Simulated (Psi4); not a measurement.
# CH4BN (SMILES [BH3-][N+]#C): BP86/pcseg-3 (density fitting, sweep point 4), part 2 of 2

Psi4 1.11. Earlier steps stand in the parts before.

### Step 3. The doublet cation at the same level

calc.py

```python
import psi4

psi4.set_memory(1600000000)
psi4.set_num_threads(1)
psi4.core.set_output_file('ch4bn.out', False)

geom = psi4.geometry("""
1 2
B     -0.679270     0.619350    -0.271430
N      0.343100    -0.317340     0.137940
C      1.158210    -1.058740     0.463380
H     -1.600190    -0.041380    -0.638300
H     -0.196850     1.266380    -1.147890
H     -0.931780     1.266950     0.696120
H      1.906790    -1.735220     0.760180
units angstrom
symmetry c1
""")

psi4.set_options({
    'basis': 'pcseg-3',
    'reference': 'uks',
    'puream': True,
    'scf_type': 'df',
    'dft_radial_points': 99,
    'dft_spherical_points': 590,
    'maxiter': 150,
})

energy_value, wavefunction = psi4.energy("BP86", molecule=geom, return_wfn=True)
print(f'BP86 energy: {energy_value:.10f} Eh')
for k, v in sorted(psi4.core.scalar_variables().items()):
    print(f'{k:45s} {v:18.10f}')
```

The run is started by

```
$ python calc.py
```

ch4bn.out:

```text
=> Loading Basis Set <=

    Name: PCSEG-3
    Role: ORBITAL
    Keyword: BASIS

         ---------------------------------------------------------
                                   SCF
                              UKS Reference
                        1 Threads,   1525 MiB Core
         ---------------------------------------------------------

  ==> Geometry <==

    Molecular point group: c1
    Full point group: C1

    Geometry (in Angstrom), charge = 1, multiplicity = 2:

       Center              X                  Y                   Z               Mass
    ------------   -----------------  -----------------  -----------------  -----------------
         B           -0.932566525948     0.852451683653    -0.373063599276    11.009305360000
         N            0.089803474052    -0.084238316347     0.036306400724    14.003074004430
         C            0.904913474052    -0.825638316347     0.361746400724    12.000000000000
         H           -1.853486525948     0.191721683653    -0.739933599276     1.007825032230
         H           -0.450146525948     1.499481683653    -1.249523599276     1.007825032230
         H           -1.185076525948     1.500051683653     0.594486400724     1.007825032230
         H            1.653493474052    -1.502118316347     0.658546400724     1.007825032230

  Running in c1 symmetry.

  Rotational constants: A =      4.24567  B =      0.30915  C =      0.30914 [cm^-1]
  Rotational constants: A = 127281.88022  B =   9267.95363  C =   9267.81723 [MHz]
  Nuclear repulsion =   59.851435501977981

  Charge       = 1
  Multiplicity = 2
  Electrons    = 21
  Nalpha       = 11
  Nbeta        = 10

  ==> Algorithm <==

  SCF Algorithm Type is DF.
  DIIS enabled.
  MOM disabled.
  Fractional occupation disabled.
  Guess Type is SAD.
  Energy threshold   = 1.00e-06
  Density threshold  = 1.00e-06
  Integral threshold = 1.00e-12

  ==> Primary Basis <==

  Basis Set: PCSEG-3
    Blend: PCSEG-3
    Number of shells: 92
    Number of basis functions: 312
    Number of Cartesian functions: 380
    Spherical Harmonics?: true
    Max angular momentum: 4

  ==> DFT Potential <==

   => LibXC <=

    Version 7.1.2

   => Composite Functional: BP86 <=

    BP86 GGA Exchange-Correlation Functional

    Deriv               =              1
    GGA                 =           TRUE
    Meta                =          FALSE

    Exchange Hybrid     =          FALSE
    MP2 Hybrid          =          FALSE

   => Exchange Functionals <=

    1.0000     XC_GGA_X_B88

   => Correlation Functionals <=

    1.0000     XC_GGA_C_P86

   => LibXC Density Thresholds  <==

    XC_GGA_C_P86:  1.00E-15
    XC_GGA_X_B88:  1.00E-15

   => Molecular Quadrature <=

    Radial Scheme          =       TREUTLER
    Pruning Scheme         =           NONE
    Nuclear Scheme         =       TREUTLER

    Blocking Scheme        =         OCTREE
    BS radius alpha        =              1
    Pruning alpha          =              1
    Radial Points          =             99
    Spherical Points       =            590
    Total Points           =         393250
    Total Blocks           =           2817
    Max Points             =            256
    Max Functions          =            291
    Weights Tolerance      =       1.00E-15

   => Loading Basis Set <=

    Name: (PCSEG-3 AUX)
    Role: JKFIT
    Keyword: DF_BASIS_SCF

  ==> Integral Setup <==

  DFHelper Memory: AOs need 0.227 GiB; user supplied 0.227 GiB.
  SCF_SUBTYPE=INCORE selected. In-core MEM_DF algorithm will be used.
  Using in-core AOs.

  ==> MemDFJK: Density-Fitted J/K Matrices <==

    J tasked:                   Yes
    K tasked:                    No
    wK tasked:                   No
    Memory [MiB]:               232
    Algorithm:                 Core
    Schwarz Cutoff:           1E-12
    Mask sparsity (%):       4.7687
    Fitting Condition:        1E-10

   => Auxiliary Basis Set <=

  Basis Set: (PCSEG-3 AUX)
    Blend: DEF2-UNIVERSAL-JKFIT
    Number of shells: 99
    Number of basis functions: 299
    Number of Cartesian functions: 351
    Spherical Harmonics?: true
    Max angular momentum: 4

  Cached 33.3% of DFT collocation blocks in 0.860 [GiB].

  Minimum eigenvalue in the overlap matrix is 1.3525620888E-05.
  Reciprocal condition number of the overlap matrix is 1.3411490743E-06.
    Using symmetric orthogonalization.

  ==> Pre-Iterations <==

  SCF Guess: Superposition of Atomic Densities via on-the-fly atomic UHF (no occupation information).

   -------------------------
    Irrep   Nso     Nmo
   -------------------------
     A        312     312
   -------------------------
    Total     312     312
   -------------------------

  ==> Iterations <==

                           Total Energy        Delta E     RMS |[F,P]|

   @DF-UKS iter SAD:  -119.47887400819900   -1.19479e+02   0.00000e+00
   @DF-UKS iter   1:  -119.45450764495661    2.43664e-02   2.43152e-03 DIIS/ADIIS
   @DF-UKS iter   2:  -118.42619533777335    1.02831e+00   4.89429e-03 DIIS/ADIIS
   @DF-UKS iter   3:  -119.63844531455743   -1.21225e+00   1.30446e-03 DIIS/ADIIS
   @DF-UKS iter   4:  -119.70631785184831   -6.78725e-02   4.96670e-04 DIIS/ADIIS
   @DF-UKS iter   5:  -119.70510509404951    1.21276e-03   5.13988e-04 DIIS/ADIIS
   @DF-UKS iter   6:  -119.71968269501451   -1.45776e-02   2.85410e-04 DIIS/ADIIS
   @DF-UKS iter   7:  -119.71668341873320    2.99928e-03   3.38435e-04 DIIS/ADIIS
   @DF-UKS iter   8:  -119.72000200173287   -3.31858e-03   2.67259e-04 DIIS/ADIIS
   @DF-UKS iter   9:  -119.71891180831014    1.09019e-03   3.00288e-04 DIIS/ADIIS
   @DF-UKS iter  10:  -119.71973642064495   -8.24612e-04   2.82493e-04 DIIS/ADIIS
   @DF-UKS iter  11:  -119.72040624862873   -6.69828e-04   2.69923e-04 DIIS/ADIIS
   @DF-UKS iter  12:  -119.71721950565818    3.18674e-03   3.25856e-04 DIIS/ADIIS
   @DF-UKS iter  13:  -119.71680890853854    4.10597e-04   3.37275e-04 DIIS/ADIIS
   @DF-UKS iter  14:  -119.71754331456866   -7.34406e-04   3.26159e-04 DIIS/ADIIS
   @DF-UKS iter  15:  -119.71917476214625   -1.63145e-03   2.93877e-04 DIIS/ADIIS
   @DF-UKS iter  16:  -119.72239783678236   -3.22307e-03   2.07807e-04 DIIS/ADIIS
   @DF-UKS iter  17:  -119.72127328408911    1.12455e-03   2.39032e-04 DIIS/ADIIS
   @DF-UKS iter  18:  -119.72029809212007    9.75192e-04   2.60188e-04 DIIS/ADIIS
   @DF-UKS iter  19:  -119.72555911502403   -5.26102e-03   1.18343e-04 DIIS/ADIIS
   @DF-UKS iter  20:  -119.71648112510023    9.07799e-03   3.31098e-04 DIIS/ADIIS
   @DF-UKS iter  21:  -119.71704894753381   -5.67822e-04   3.20816e-04 DIIS/ADIIS
   @DF-UKS iter  22:  -119.71835196072323   -1.30301e-03   2.96987e-04 DIIS/ADIIS
   @DF-UKS iter  23:  -119.72040876737431   -2.05681e-03   2.54770e-04 DIIS/ADIIS
   @DF-UKS iter  24:  -119.72610546247165   -5.69670e-03   8.71954e-05 DIIS
   @DF-UKS iter  25:  -119.72372766029608    2.37780e-03   1.69309e-04 DIIS/ADIIS
   @DF-UKS iter  26:  -119.72552661555108   -1.79896e-03   1.10180e-04 DIIS/ADIIS
   @DF-UKS iter  27:  -119.72592237261159   -3.95757e-04   9.18736e-05 DIIS
   @DF-UKS iter  28:  -119.72623086512955   -3.08493e-04   7.15024e-05 DIIS
   @DF-UKS iter  29:  -119.72667976777515   -4.48903e-04   2.93111e-05 DIIS
   @DF-UKS iter  30:  -119.72673117187387   -5.14041e-05   1.92501e-05 DIIS
   @DF-UKS iter  31:  -119.72676238335220   -3.12115e-05   8.11677e-06 DIIS
   @DF-UKS iter  32:  -119.72676865461743   -6.27127e-06   2.38677e-06 DIIS
   @DF-UKS iter  33:  -119.72676915674590   -5.02128e-07   9.09154e-07 DIIS
  Energy and wave function converged.

  ==> Post-Iterations <==

   Electrons on quadrature grid:
      Nalpha   =   10.9999999830 ; deviation = -1.705e-08
      Nbeta    =    9.9999999338 ; deviation = -6.622e-08
      Ntotal   =   20.9999999167 ; deviation = -8.327e-08

   @Spin Contamination Metric:   4.554724410E-03
   @S^2 Expected:                7.500000000E-01
   @S^2 Observed:                7.545547244E-01
   @S   Expected:                5.000000000E-01
   @S   Observed:                5.000000000E-01

    Orbital Energies [Eh]
    ---------------------

    Alpha Occupied:

       1A    -14.341844     2A    -10.266370     3A     -6.762280
       4A     -1.169530     5A     -0.877276     6A     -0.799334
       7A     -0.672519     8A     -0.653851     9A     -0.649903
      10A     -0.567098    11A     -0.532325

    Alpha Virtual:

      12A     -0.324737    13A     -0.313851    14A     -0.184336
      15A     -0.162768    16A     -0.118062    17A     -0.110508
      18A     -0.110045    19A     -0.106077    20A     -0.096580
      21A     -0.095532    22A     -0.066486    23A     -0.064958
      24A     -0.033297    25A      0.005861    26A      0.019854
      27A      0.025851    28A      0.030255    29A      0.031145
      30A      0.037598    31A      0.069928    32A      0.078559
      33A      0.085022    34A      0.109963    35A      0.123749
      36A      0.124078    37A      0.129060    38A      0.166965
      39A      0.174577    40A      0.178331    41A      0.217158
      42A      0.225082    43A      0.260936    44A      0.287278
      45A      0.297381    46A      0.298041    47A      0.317362
      48A      0.342929    49A      0.360991    50A      0.361844
      51A      0.373288    52A      0.378245    53A      0.406905
      54A      0.433081    55A      0.442854    56A      0.491381
      57A      0.521634    58A      0.527417    59A      0.536369
      60A      0.559914    61A      0.560705    62A      0.588745
      63A      0.592946    64A      0.605232    65A      0.625781
      66A      0.634645    67A      0.637323    68A      0.747012
      69A      0.777879    70A      0.783594    71A      0.844791
      72A      0.851353    73A      0.855754    74A      0.903947
      75A      0.934126    76A      0.938809    77A      0.957534
      78A      0.992207    79A      1.153604    80A      1.154824
      81A      1.171357    82A      1.194901    83A      1.197929
      84A      1.212131    85A      1.225329    86A      1.230284
      87A      1.279638    88A      1.284476    89A      1.375408
      90A      1.386375    91A      1.410721    92A      1.475720
[... 60 lines of this table left out ...]
     273A     10.385586   274A     10.741974   275A     10.754279
     276A     10.912291   277A     11.037851   278A     11.153104
     279A     11.170728   280A     11.336778   281A     11.646021
     282A     11.651257   283A     13.201589   284A     13.210750
     285A     13.530315   286A     13.536133   287A     13.634936
     288A     15.771151   289A     15.771330   290A     16.747412
     291A     16.753902   292A     16.965585   293A     18.426700
     294A     18.427199   295A     18.792944   296A     18.819215
     297A     18.823029   298A     18.904279   299A     18.943740
     300A     18.956652   301A     19.057005   302A     19.065778
     303A     19.090730   304A     19.374185   305A     19.379189
     306A     19.536273   307A     19.588314   308A     19.643809
     309A     20.190788   310A     20.509095   311A     26.825193
     312A     33.064802

    Beta Occupied:

       1A    -14.341926     2A    -10.263500     3A     -6.758181
       4A     -1.165178     5A     -0.869506     6A     -0.794321
       7A     -0.652103     8A     -0.651615     9A     -0.626369
      10A     -0.519380

    Beta Virtual:

      11A     -0.518807    12A     -0.310930    13A     -0.309572
      14A     -0.180501    15A     -0.159670    16A     -0.112152
      17A     -0.106977    18A     -0.105989    19A     -0.091876
      20A     -0.088999    21A     -0.085411    22A     -0.063438
      23A     -0.061627    24A     -0.029935    25A      0.007142
      26A      0.024521    27A      0.026512    28A      0.035587
      29A      0.037750    30A      0.042478    31A      0.080818
      32A      0.089623    33A      0.094111    34A      0.114749
      35A      0.128209    36A      0.129221    37A      0.133960
      38A      0.176056    39A      0.176961    40A      0.181857
      41A      0.227943    42A      0.229707    43A      0.276581
      44A      0.290116    45A      0.304035    46A      0.306183
      47A      0.320030    48A      0.350734    49A      0.365062
      50A      0.368736    51A      0.381410    52A      0.382315
      53A      0.416807    54A      0.447179    55A      0.450811
      56A      0.498646    57A      0.529151    58A      0.530264
      59A      0.540655    60A      0.566299    61A      0.567880
      62A      0.593409    63A      0.608405    64A      0.611296
      65A      0.639169    66A      0.640600    67A      0.646005
      68A      0.750491    69A      0.786484    70A      0.788420
      71A      0.856067    72A      0.857952    73A      0.860498
      74A      0.910478    75A      0.950071    76A      0.955244
      77A      0.961632    78A      0.998195    79A      1.175793
      80A      1.176728    81A      1.185170    82A      1.207668
      83A      1.208382    84A      1.219714    85A      1.238658
      86A      1.240182    87A      1.289518    88A      1.292590
      89A      1.392902    90A      1.393853    91A      1.428269
[... 61 lines of this table left out ...]
     275A     10.787734   276A     10.951075   277A     11.038160
     278A     11.199850   279A     11.202782   280A     11.379071
     281A     11.650875   282A     11.652556   283A     13.218946
     284A     13.225865   285A     13.551617   286A     13.552131
     287A     13.644044   288A     15.783927   289A     15.784343
     290A     16.754271   291A     16.758074   292A     16.971175
     293A     18.427179   294A     18.427609   295A     18.822311
     296A     18.825366   297A     18.904053   298A     18.975334
     299A     18.989195   300A     18.989730   301A     19.106791
     302A     19.111783   303A     19.120769   304A     19.381265
     305A     19.381610   306A     19.566723   307A     19.655808
     308A     19.674796   309A     20.193083   310A     20.533167
     311A     26.827686   312A     33.064865

    Final Occupation by Irrep:
              A
    DOCC [    10 ]
    SOCC [     1 ]
    NA   [    11 ]
    NB   [    10 ]

  @DF-UKS Final Energy:  -119.72676915674590

   => Energetics <=

    Nuclear Repulsion Energy =             59.8514355019779813
    One-Electron Energy =                -272.6234727200754833
    Two-Electron Energy =                 110.5792444676042408
    DFT Exchange-Correlation Energy =     -17.5339764062526520
    Empirical Dispersion Energy =           0.0000000000000000
    VV10 Nonlocal Energy =                  0.0000000000000000
    Total Energy =                       -119.7267691567459025

  UHF NO Occupations:
  HONO-2 :    9  A 1.9994583
  HONO-1 :   10  A 1.9987229
  HONO-0 :   11  A 1.0000000
  LUNO+0 :   12  A 0.0012771
  LUNO+1 :   13  A 0.0005417
  LUNO+2 :   14  A 0.0003658
  LUNO+3 :   15  A 0.0000463

Computation Completed

Properties will be evaluated at   0.000000,   0.000000,   0.000000 [a0]

Properties computed using the SCF density matrix

 Multipole Moments:

 ------------------------------------------------------------------------------------
     Multipole            Electronic (a.u.)      Nuclear  (a.u.)        Total (a.u.)
 ------------------------------------------------------------------------------------

 L = 1.  Multiply by 2.5417464519 to convert [e a0] to [Debye]
 Dipole X            :          1.2912302           -0.8313729            0.4598573
 Dipole Y            :         -1.1172087            0.7708137           -0.3463950
 Dipole Z            :          0.6965905           -0.3347067            0.3618838
 Magnitude           :                                                    0.6800133

 ------------------------------------------------------------------------------------

	total time  =        246 seconds =       4.10 minutes
```

The script printed:

```text
BP86 energy: -119.7267691567 Eh
CURRENT ENERGY                                   -119.7267691567
CURRENT REFERENCE ENERGY                         -119.7267691567
DD SOLVATION ENERGY                                 0.0000000000
DFT FUNCTIONAL TOTAL ENERGY                      -119.7267691567
DFT TOTAL ENERGY                                 -119.7267691567
DFT VV10 ENERGY                                     0.0000000000
DFT XC ENERGY                                     -17.5339764063
GRID ELECTRONS ALPHA                               10.9999999830
GRID ELECTRONS BETA                                 9.9999999338
GRID ELECTRONS TOTAL                               20.9999999167
NUCLEAR REPULSION ENERGY                           59.8514355020
ONE-ELECTRON ENERGY                              -272.6234727201
PCM POLARIZATION ENERGY                             0.0000000000
PE ENERGY                                           0.0000000000
SCF ITERATION ENERGY                             -119.7267691567
SCF ITERATIONS                                     33.0000000000
SCF TOTAL ENERGY                                 -119.7267691567
TWO-ELECTRON ENERGY                               110.5792444676
XC GRID RADIAL POINTS                              99.0000000000
XC GRID SPHERICAL POINTS                          590.0000000000
XC GRID TOTAL POINTS                           393250.0000000000
```

It took 4.1 min on 1 thread of Intel Xeon Platinum 8488C (Sapphire Rapids), shared host; peak memory 1.4 GiB.

### Step 4. Outcome

The summary covers parts 1 to 2.

Level: BP86/pcseg-3 (density fitting, sweep point 4).

```
                                          quantity          value
                       singlet CH4BN: total energy  -120.11575 Eh
                      singlet CH4BN: dipole moment         4.91 D
                        singlet CH4BN: HOMO energy       -7.04 eV
                        singlet CH4BN: LUMO energy       -2.16 eV
                      singlet CH4BN: HOMO–LUMO gap        4.88 eV
                      doublet cation: total energy  -119.72677 Eh
doublet cation: HOMO energy (highest over α and β)      -14.13 eV
 doublet cation: LUMO energy (lowest over α and β)      -14.12 eV
                              doublet cation: ⟨S²⟩          0.755
vertical ionisation energy (to the doublet cation)      10.585 eV
```

What this shows: The vertical ionisation energy comes to 10.58 eV (1021 kJ/mol). The negative HOMO energy of the first species, 7.04 eV, lies 3.54 eV below that difference.
